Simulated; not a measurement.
Compare A (`O=C1C=CCO1`) with its isomer B (`C=C1CC(=O)O1`).

Program: an electronic-structure code. Geometries: PBE0-D4/def2-TZVP. ΔE: electronic, gas phase. CCSD(T)/CBS is the MP2 limit (def2-TZVPP, def2-QZVPP) plus CCSD(T) − MP2 in def2-TZVPP, frozen cores. Functionals use def2-TZVPP.

Question: Which isomer does CCSD(T)/CBS put lower? Give the gap. (Best estimate.)

Answer: the program gave: A, by 74.2 kJ/mol.

Question: Give E(B) − E(A) in kJ/mol with LDA (SPW92), BLYP-D4, B2PLYP, PBE0-D4, HF/def2-TZVPP, CCSD/def2-TZVPP, PBE-D4. (Estimate.)

Answer: the program gave: LDA (SPW92) 71.3, BLYP-D4 65.6, B2PLYP 71.3, PBE0-D4 71.4, HF/def2-TZVPP 83.2, CCSD/def2-TZVPP 72.6, PBE-D4 64.0. None reverses the order clearly.

Question: Does the order hold for the free energy at 298.15 K (harmonic terms from PBE0-D4)? (Estimate.)

Answer: Computed: Yes: G(B) − G(A) = +67.3 kJ/mol.

Largest T1 diagnostic: 0.015.

From r2SCAN to r2SCAN0 (25 % exact exchange), in def2-TZVPP and without D4, E(B) − E(A) moves by +4.2 kJ/mol. Leaving LDA and LC-ωPBE aside and taking each functional with its dispersion term where it has one, the values, not all of them listed here, spread over 15.7 kJ/mol, from PBE-D4 to BHLYP-D4. LDA lies +8.6 kJ/mol from PBE without D4.

Wall times of runs on species here (10 atoms): BLYP-D4/def2-TZVPP single point (2 runs), 1.9 to 2 s each; PBE0-D4/def2-TZVPP single point (2 runs), 2.5 to 2.6 s each; MP2/def2-QZVPP single point (2 runs), 22 s each; CCSD(T)/def2-TZVPP single point (2 runs), 2.8 to 2.9 min each. They ran on 4 threads of Arm Neoverse V1. The hosts were shared, so the times are rough. The program was a development build.
